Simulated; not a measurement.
## Nudged elastic band run: H5SSi2

The input (input.yaml):

```yaml
crystal:
  periodic: [false, false, false]
  atoms:
    - { symbol: Si, position_ang: [-1.298383, 1.004038, -0.870624] }
    - { symbol: S, position_ang: [-0.38631, -0.938631, -0.917978] }
    - { symbol: Si, position_ang: [0.822039, -0.835833, 0.865705] }
    - { symbol: H, position_ang: [-2.096138, 1.117407, -2.130269] }
    - { symbol: H, position_ang: [-0.270118, 2.094568, -0.796968] }
    - { symbol: H, position_ang: [1.590282, -2.11133, 0.902863] }
    - { symbol: H, position_ang: [-0.027087, -0.714204, 2.086317] }
    - { symbol: H, position_ang: [1.757815, 0.326785, 0.805153] }
magnetization:
  spin_polarized: true
  initial_magnetization: 1
basis:
  gaussian: { orbitals: def2-SVP }
hamiltonian:
  xc: pbe0
neb:
  order_check: false
  images: 7
  f_tol: 0.03
  max_iterations: 60
  final_atoms:
    - { symbol: Si, position_ang: [-0.60373716, 0.85976414, -0.52299014] }
    - { symbol: S, position_ang: [-0.09640643, -1.34442315, -0.40125359] }
    - { symbol: Si, position_ang: [0.91766699, -0.58256297, 1.60371493] }
    - { symbol: H, position_ang: [-1.83579854, 0.82291368, -1.40830759] }
    - { symbol: H, position_ang: [0.51807564, 1.33528168, -1.39958161] }
    - { symbol: H, position_ang: [0.99957282, -1.38871347, -1.19533451] }
    - { symbol: H, position_ang: [-0.47572419, -0.64202894, 2.22498403] }
    - { symbol: H, position_ang: [0.66845087, 0.88256903, 1.04296748] }
  initial_path:
    images:
      - { positions_ang: [[-1.298383, 1.004038, -0.870624], [-0.38631, -0.938631, -0.917978], [0.822039, -0.835833, 0.865705], [-2.096138, 1.117407, -2.130269], [-0.270118, 2.094568, -0.796968], [1.590282, -2.11133, 0.902863], [-0.027087, -0.714204, 2.086317], [1.757815, 0.326785, 0.805153]] }
      - { positions_ang: [[-1.25266928, 0.94993308, -0.83573155], [-0.30858666, -0.95698872, -0.88655158], [0.82911724, -0.80067469, 0.91860363], [-2.07015156, 1.05673833, -2.07968975], [-0.25235647, 2.05660076, -0.81722822], [1.43627637, -2.08068035, 0.68822932], [-0.05375591, -0.65934208, 2.09900687], [1.76422626, 0.37721367, 0.85756028]] }
      - { positions_ang: [[-1.20695556, 0.89582816, -0.8008391], [-0.23086331, -0.97534643, -0.85512516], [0.83619548, -0.76551638, 0.97150226], [-2.04416512, 0.99606965, -2.0291105], [-0.23459494, 2.01863351, -0.83748844], [1.28227074, -2.0500307, 0.47359563], [-0.08042482, -0.60448015, 2.11169674], [1.77063752, 0.42764235, 0.90996756]] }
      - { positions_ang: [[-1.16124184, 0.84172323, -0.76594664], [-0.15313997, -0.99370415, -0.82369874], [0.84327373, -0.73035807, 1.02440089], [-2.01817868, 0.93540098, -1.97853125], [-0.21683341, 1.98066627, -0.85774865], [1.12826512, -2.01938105, 0.25896195], [-0.10709372, -0.54961823, 2.12438661], [1.77704878, 0.47807102, 0.96237484]] }
      - { positions_ang: [[-1.11552812, 0.78761831, -0.73105419], [-0.07541662, -1.01206187, -0.79227232], [0.85035197, -0.69519976, 1.07729952], [-1.99219224, 0.8747323, -1.92795199], [-0.19907188, 1.94269903, -0.87800887], [0.97425949, -1.9887314, 0.04432826], [-0.13376263, -0.49475631, 2.13707648], [1.78346004, 0.5284997, 1.01478212]] }
      - { positions_ang: [[-0.98758038, 0.80565477, -0.67903818], [-0.08066408, -1.09515219, -0.69451764], [0.86718072, -0.66704056, 1.20890337], [-1.95309381, 0.86177765, -1.79804089], [-0.019785, 1.79084469, -1.00840206], [0.98058782, -1.83872692, -0.26558743], [-0.21925302, -0.53157447, 2.15905337], [1.50470775, 0.61701703, 1.02182846]] }
      - { positions_ang: [[-0.85963264, 0.82369123, -0.62702216], [-0.08591153, -1.17824251, -0.59676296], [0.88400948, -0.63888137, 1.34050722], [-1.91399539, 0.84882299, -1.66812979], [0.15950188, 1.63899035, -1.13879524], [0.98691616, -1.68872243, -0.57550312], [-0.30474341, -0.56839263, 2.18103026], [1.22595545, 0.70553436, 1.0288748]] }
      - { positions_ang: [[-0.7316849, 0.84172769, -0.57500615], [-0.09115898, -1.26133283, -0.49900827], [0.90083823, -0.61072217, 1.47211108], [-1.87489696, 0.83586833, -1.53821869], [0.33878876, 1.48713602, -1.26918843], [0.99324449, -1.53871795, -0.88541881], [-0.3902338, -0.60521078, 2.20300714], [0.94720316, 0.7940517, 1.03592114]] }
      - { positions_ang: [[-0.60373716, 0.85976414, -0.52299014], [-0.09640643, -1.34442315, -0.40125359], [0.91766699, -0.58256297, 1.60371493], [-1.83579854, 0.82291368, -1.40830759], [0.51807564, 1.33528168, -1.39958161], [0.99957282, -1.38871347, -1.19533451], [-0.47572419, -0.64202894, 2.22498403], [0.66845087, 0.88256903, 1.04296748]] }
```

Command:

```bash
$ dft run input.yaml --threads 2 --pin off --max-ram 3072MiB --backend cpu --events-out ev --progress --plain --runs-dir out
```

Output, in part (warnings, iteration lines, the closing report on the highest movable image, with atoms numbered from 0):

```
NEB end point (image 0): max|allowed force component| = 8.175e-3 eV/Å (the criterion of neb.relax_end_points is 1.000e-2)
NEB end point (image 8): max|allowed force component| = 1.706e-2 eV/Å (the criterion of neb.relax_end_points is 1.000e-2)
NEB iter   1: max|band force component| = 6.412e0 eV/Å  barrier→ = 4.2352 eV  barrier← = 2.2236 eV  Δτ_max = 0.1973 Å  (276 SCF iters)
NEB iter   2: max|band force component| = 2.291e0 eV/Å  barrier→ = 3.4529 eV  barrier← = 1.4413 eV  Δτ_max = 0.2000 Å  (222 SCF iters)
NEB iter   3: max|band force component| = 1.898e0 eV/Å  barrier→ = 3.0984 eV  barrier← = 1.0868 eV  Δτ_max = 0.1994 Å  (217 SCF iters)
NEB iter   4: max|band force component| = 1.277e0 eV/Å  barrier→ = 2.9442 eV  barrier← = 0.9326 eV  Δτ_max = 0.1990 Å  (215 SCF iters)
NEB iter   5: max|band force component| = 6.299e-1 eV/Å  barrier→ = 2.8325 eV  barrier← = 0.8209 eV  Δτ_max = 0.1994 Å  (215 SCF iters)
NEB iter   6: max|band force component| = 6.212e-1 eV/Å  barrier→ = 2.7637 eV  barrier← = 0.7521 eV  Δτ_max = 0.2000 Å  (214 SCF iters)
NEB iter   7: max|band force component| = 6.095e-1 eV/Å  barrier→ = 2.6989 eV  barrier← = 0.6873 eV  Δτ_max = 0.1972 Å  (209 SCF iters)
NEB iter   8: max|band force component| = 5.632e-1 eV/Å  barrier→ = 2.6559 eV  barrier← = 0.6443 eV  Δτ_max = 0.1055 Å  (206 SCF iters)
NEB iter   9: max|band force component| = 4.287e-1 eV/Å  barrier→ = 2.6376 eV  barrier← = 0.6260 eV  CI = image 6  Δτ_max = 0.2000 Å  (198 SCF iters)
NEB iter  10: max|band force component| = 5.836e-1 eV/Å  barrier→ = 2.7540 eV  barrier← = 0.7424 eV  CI = image 6  Δτ_max = 0.1024 Å  (202 SCF iters)
NEB iter  11: max|band force component| = 2.597e-1 eV/Å  barrier→ = 2.7519 eV  barrier← = 0.7403 eV  CI = image 6  Δτ_max = 0.0697 Å  (190 SCF iters)
NEB iter  12: max|band force component| = 1.292e-1 eV/Å  barrier→ = 2.7449 eV  barrier← = 0.7333 eV  CI = image 6  Δτ_max = 0.0744 Å  (186 SCF iters)
NEB iter  13: max|band force component| = 1.144e-1 eV/Å  barrier→ = 2.7371 eV  barrier← = 0.7255 eV  CI = image 6  Δτ_max = 0.0371 Å  (182 SCF iters)
NEB iter  14: max|band force component| = 8.311e-2 eV/Å  barrier→ = 2.7329 eV  barrier← = 0.7213 eV  CI = image 6  Δτ_max = 0.0371 Å  (185 SCF iters)
NEB iter  15: max|band force component| = 6.376e-2 eV/Å  barrier→ = 2.7293 eV  barrier← = 0.7177 eV  CI = image 6  Δτ_max = 0.0372 Å  (182 SCF iters)
NEB iter  16: max|band force component| = 6.320e-2 eV/Å  barrier→ = 2.7266 eV  barrier← = 0.7150 eV  CI = image 6  Δτ_max = 0.0371 Å  (183 SCF iters)
NEB iter  17: max|band force component| = 5.158e-2 eV/Å  barrier→ = 2.7242 eV  barrier← = 0.7126 eV  CI = image 6  Δτ_max = 0.0371 Å  (184 SCF iters)
NEB iter  18: max|band force component| = 4.213e-2 eV/Å  barrier→ = 2.7222 eV  barrier← = 0.7106 eV  CI = image 6  Δτ_max = 0.0371 Å  (183 SCF iters)
NEB iter  19: max|band force component| = 3.872e-2 eV/Å  barrier→ = 2.7207 eV  barrier← = 0.7091 eV  CI = image 6  Δτ_max = 0.0743 Å  (184 SCF iters)
NEB iter  20: max|band force component| = 5.011e-2 eV/Å  barrier→ = 2.7198 eV  barrier← = 0.7082 eV  CI = image 6  Δτ_max = 0.0371 Å  (185 SCF iters)
NEB iter  21: max|band force component| = 2.876e-2 eV/Å  barrier→ = 2.7195 eV  barrier← = 0.7079 eV  CI = image 6  Δτ_max = 0.0106 Å  (183 SCF iters)
NEB iter  22: max|band force component| = 6.244e-2 eV/Å  barrier→ = 2.7196 eV  barrier← = 0.7080 eV  CI = image 6  Δτ_max = 0.0195 Å  (30 SCF iters)
NEB iter  23: max|band force component| = 2.702e-2 eV/Å  barrier→ = 2.7195 eV  barrier← = 0.7079 eV  CI = image 6  Δτ_max = 0.0000 Å  (384 SCF iters)
Total energy: -26650.17309806 eV, -979.3757972176 hartree
Atom 0 at    -0.909235     0.933470    -1.048556 Å, force     0.007394    -0.007410    -0.007714 eV/Å
Atom 1 at    -0.759037    -1.098725    -0.314794 Å, force    -0.017264    -0.002499     0.007418 eV/Å
Atom 2 at     1.224258    -0.578952     1.317739 Å, force     0.004812     0.002343    -0.001209 eV/Å
Atom 3 at    -1.809474     0.921257    -2.244120 Å, force    -0.000472     0.003126     0.000929 eV/Å
Atom 4 at     0.464437     1.409730    -1.401989 Å, force    -0.001834     0.004461     0.001927 eV/Å
Atom 5 at     0.709399    -1.181867    -0.330268 Å, force     0.010473     0.001666    -0.002983 eV/Å
Atom 6 at     0.496943    -1.286199     2.442331 Å, force    -0.001561    -0.002587     0.000433 eV/Å
Atom 7 at     0.674808     0.824086     1.523855 Å, force    -0.001547     0.000900     0.001198 eV/Å
Dipole moment:    -0.097345     0.195855    -0.180685 e Å
```

It converged. The band force fell under the threshold earlier too, but the program's further tests of the path sent the band on. Neighbouring images differ by up to 1.4 eV, so the band resolves the path poorly. A vibrational analysis at the climbing image gives one clearly imaginary mode, 314i cm⁻¹: a first-order saddle point.

Final band (atoms are numbered from 1 in the order of the input):

```csv
image,path coordinate (Å),energy (eV),Si3–H6 (Å),S2–H6 (Å)
0,0.00,0.00,1.49,2.93
1,0.76,0.01,1.49,2.95
2,1.53,0.02,1.49,2.99
3,2.29,0.02,1.49,3.03
4,3.06,0.03,1.49,2.95
5,3.82,1.33,1.48,2.20
6,4.58,2.72,1.83,1.47
7,5.78,2.21,2.80,1.35
8,6.98,2.01,2.91,1.35
```

Time of the run: 5.5 min on 2 threads of AMD EPYC 7B13 (Zen 3), with other jobs on the host, peak memory 0.25 GiB.
